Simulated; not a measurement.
System: rutile TiO₂. Method: PBE (plane waves, PAW).

Run with plane-wave cutoff 500 eV, 10×4×1 k mesh (along the axes of the cell as run), gaussian smearing 0.02 eV, scalar-relativistic PAW data made under PBE.

Problem. What does this level give for the surface energy of the (110) face and ionisation potential of the slab?

Solution. 
* **surface energy of the (110) face**: 0.33 J/m²
* **ionisation potential of the slab**: 7.36 eV

The slab of 24 atoms is relaxed and unreconstructed.

The computed numbers hold no vibrational or temperature effects.

The program is a code for electronic structure.
